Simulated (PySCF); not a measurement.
# AlH (SMILES [AlH]) at HF/3-21G

What is the energy change on altering one bond length of AlH at HF/3-21G? The job is set up through a Python script.

Program for the calculation: PySCF 2.14.0.

5 further runs of the same task are left out: 1 that didn't finish, 4 set aside as unsound or not needed. Runs told in other sessions of the task aren't counted.

## 1. The molecule

AlH: 2 atoms, total charge 0, spin state singlet. As SMILES, `[AlH]`. Geometry: a GFN2-xTB relaxation, a rough one for these elements and not checked as a minimum.

Bond lengths: Al1–H2 1.613 Å.

## 2. The energy at HF/3-21G

Contents of job.py:

```python
# AlH
from pyscf import gto, scf

mol = gto.Mole()
mol.atom = '''
Al   0.000000   0.000000   0.000000
H    0.000000   0.000000   1.613470
'''
mol.max_memory = 1860
mol.verbose = 4
mol.charge = 0
mol.basis = '3-21g'
mol.build()

myscf = scf.RHF(mol)
myscf.conv_tol = 1e-10
myscf.kernel()
if not myscf.converged:
    myscf = myscf.newton().run(myscf.mo_coeff, myscf.mo_occ)

energy = myscf.e_tot
print('E = %.10f Eh' % energy)
```

Started as:

```
$ OMP_NUM_THREADS=1 python job.py
```

The program printed:

```text
PySCF version 2.14.0

[INPUT] num. atoms = 2
[INPUT] num. electrons = 14
[INPUT] charge = 0
[INPUT] spin (= nelec alpha-beta = 2S) = 0
[INPUT] symmetry False subgroup None
[INPUT] Mole.unit = angstrom
[INPUT] Symbol           X                Y                Z      unit          X                Y                Z       unit  Magmom
[INPUT]  1 Al     0.000000000000   0.000000000000   0.000000000000 AA    0.000000000000   0.000000000000   0.000000000000 Bohr   0.0
[INPUT]  2 H      0.000000000000   0.000000000000   1.613470000000 AA    0.000000000000   0.000000000000   3.049016410202 Bohr   0.0

nuclear repulsion = 4.26367006635388
number of shells = 9
number of NR pGTOs = 30
number of NR cGTOs = 15
basis = 3-21g
ecp = {}

******** <class 'pyscf.scf.hf.RHF'> ********
method = RHF
initial guess = minao
damping factor = 0
level_shift factor = 0
DIIS = <class 'pyscf.scf.diis.CDIIS'>
diis_start_cycle = 1
diis_space = 8
diis_damp = 0
SCF conv_tol = 1e-10
SCF conv_tol_grad = None
SCF max_cycles = 50
direct_scf = True
direct_scf_tol = 1e-13
Set gradient conv threshold to 1e-05
Initial guess from minao.
init E= -240.724144371205
  HOMO = -0.171202134545424  LUMO = 0.00326305091227064  gap/eV = 4.74744
cycle= 1 E= -241.114936353874  delta_E= -0.391  |g|= 0.0965  |ddm|= 1.06
  HOMO = -0.284605825708339  LUMO = 0.0267978918505443  gap/eV = 8.47373
cycle= 2 E= -241.121282664787  delta_E= -0.00635  |g|= 0.0207  |ddm|= 0.237
  HOMO = -0.28096153706905  LUMO = 0.0319432355488094  gap/eV = 8.51457
cycle= 3 E= -241.121684559651  delta_E= -0.000402  |g|= 0.00461  |ddm|= 0.0663
  HOMO = -0.280954021753365  LUMO = 0.03169014747361  gap/eV = 8.50748
cycle= 4 E= -241.121708200784  delta_E= -2.36e-05  |g|= 0.000599  |ddm|= 0.0212
  HOMO = -0.280998992127875  LUMO = 0.0315957660274845  gap/eV = 8.50614
cycle= 5 E= -241.121708655351  delta_E= -4.55e-07  |g|= 0.000104  |ddm|= 0.00399
  HOMO = -0.281004891751698  LUMO = 0.0315835053176458  gap/eV = 8.50596
cycle= 6 E= -241.121708669878  delta_E= -1.45e-08  |g|= 6.56e-06  |ddm|= 0.000851
  HOMO = -0.281002359698193  LUMO = 0.0315859267057981  gap/eV = 8.50596
cycle= 7 E= -241.121708669924  delta_E= -4.6e-11  |g|= 6.74e-07  |ddm|= 3.94e-05
  HOMO = -0.281002361368421  LUMO = 0.0315859933038279  gap/eV = 8.50596
Extra cycle  E= -241.121708669924  delta_E= -2.84e-13  |g|= 2.16e-07  |ddm|= 2.82e-06
converged SCF energy = -241.121708669924
E = -241.1217086699 Eh
```

Run time: 0.46 s. Hardware: 1 thread of Arm Neoverse V2, shared host; peak memory 0.096 GiB.

## 3. The distorted shape at the same level

Contents of run.py:

```python
from pyscf import gto, scf

mol = gto.M(
    atom=[
    ('Al', (0.000000, 0.000000, -0.806730)),
    ('H', (0.000000, 0.000000, 1.613470)),
],
    charge=0,
    verbose=4,
    max_memory=1860,
    basis='3-21g',
    spin=0,
)

myscf = scf.RHF(mol)
myscf.conv_tol = 1e-10
myscf.kernel()
if not myscf.converged:
    myscf = myscf.newton().run(myscf.mo_coeff, myscf.mo_occ)

e_final = myscf.e_tot
print(f'total energy: {e_final:.8f} hartree')
```

Started as:

```
$ OMP_NUM_THREADS=1 python run.py
```

The program printed:

```text
PySCF version 2.14.0

[INPUT] num. atoms = 2
[INPUT] num. electrons = 14
[INPUT] charge = 0
[INPUT] spin (= nelec alpha-beta = 2S) = 0
[INPUT] symmetry False subgroup None
[INPUT] Mole.unit = angstrom
[INPUT] Symbol           X                Y                Z      unit          X                Y                Z       unit  Magmom
[INPUT]  1 Al     0.000000000000   0.000000000000  -0.806730000000 AA    0.000000000000   0.000000000000  -1.524498756470 Bohr   0.0
[INPUT]  2 H      0.000000000000   0.000000000000   1.613470000000 AA    0.000000000000   0.000000000000   3.049016410202 Bohr   0.0

nuclear repulsion = 2.84245258324105
number of shells = 9
number of NR pGTOs = 30
number of NR cGTOs = 15
basis = 3-21g
ecp = {}

******** <class 'pyscf.scf.hf.RHF'> ********
method = RHF
initial guess = minao
damping factor = 0
level_shift factor = 0
DIIS = <class 'pyscf.scf.diis.CDIIS'>
diis_start_cycle = 1
diis_space = 8
diis_damp = 0
SCF conv_tol = 1e-10
SCF conv_tol_grad = None
SCF max_cycles = 50
direct_scf = True
direct_scf_tol = 1e-13
Set gradient conv threshold to 1e-05
[... 1 set-up line as earlier in the session ...]
init E= -240.595241810491
  HOMO = -0.186692301292183  LUMO = 0.00806926849278655  gap/eV = 5.29973
cycle= 1 E= -241.04440934654  delta_E= -0.449  |g|= 0.178  |ddm|= 0.863
  HOMO = -0.235484171592113  LUMO = -0.00281822879996031  gap/eV = 6.33116
cycle= 2 E= -241.074648907109  delta_E= -0.0302  |g|= 0.0257  |ddm|= 0.48
  HOMO = -0.273388789860126  LUMO = 0.0166113835615933  gap/eV = 7.89131
cycle= 3 E= -241.075154674709  delta_E= -0.000506  |g|= 0.00722  |ddm|= 0.0608
  HOMO = -0.276702680727174  LUMO = 0.0163480072962294  gap/eV = 7.97432
cycle= 4 E= -241.075216076198  delta_E= -6.14e-05  |g|= 0.000724  |ddm|= 0.027
  HOMO = -0.276643042772525  LUMO = 0.0162693794755644  gap/eV = 7.97055
cycle= 5 E= -241.075216680941  delta_E= -6.05e-07  |g|= 0.000116  |ddm|= 0.00307
  HOMO = -0.276654697247189  LUMO = 0.0162495840172881  gap/eV = 7.97033
cycle= 6 E= -241.075216697407  delta_E= -1.65e-08  |g|= 1.55e-05  |ddm|= 0.000717
  HOMO = -0.276652618770706  LUMO = 0.0162529831560776  gap/eV = 7.97037
cycle= 7 E= -241.075216697695  delta_E= -2.88e-10  |g|= 1.44e-06  |ddm|= 9.45e-05
  HOMO = -0.276653113321909  LUMO = 0.0162532937899977  gap/eV = 7.97039
cycle= 8 E= -241.075216697697  delta_E= -1.88e-12  |g|= 1.55e-07  |ddm|= 5.16e-06
  HOMO = -0.276653136193369  LUMO = 0.0162532774298096  gap/eV = 7.97039
Extra cycle  E= -241.075216697697  delta_E=    0  |g|= 4.54e-08  |ddm|= 4.82e-07
converged SCF energy = -241.075216697697
total energy: -241.07521670 hartree
```

Wall time 0.44 s (1 thread of Arm Neoverse V2, shared host); peak memory 0.096 GiB.

## 4. Results

At HF/3-21G:

| quantity | value |
| --- | --- |
| first shape: total energy | -241.12171 Eh |
| first shape: dipole moment | 0.77 D |
| first shape: HOMO energy | -7.65 eV |
| first shape: LUMO energy | 0.86 eV |
| first shape: HOMO–LUMO gap | 8.51 eV |
| distorted shape: total energy | -241.07522 Eh |
| distorted shape: dipole moment | 2.45 D |
| distorted shape: HOMO energy | -7.53 eV |
| distorted shape: LUMO energy | 0.44 eV |
| distorted shape: HOMO–LUMO gap | 7.97 eV |
| energy change with the Al1–H2 bond stretched from 1.613 to 2.420 Å | 1.265 eV |

**Reading.** One bond (distorted shape) is far stretched, which a spin-restricted single reference describes badly; a broken-symmetry solution may lie lower. With the Al1–H2 bond stretched from 1.613 to 2.420 Å the energy rises by 1.27 eV (29 kcal/mol). The first shape isn't relaxed at this level, so the change isn't measured from a minimum. A restricted reference can't describe the breaking bond well at this length.
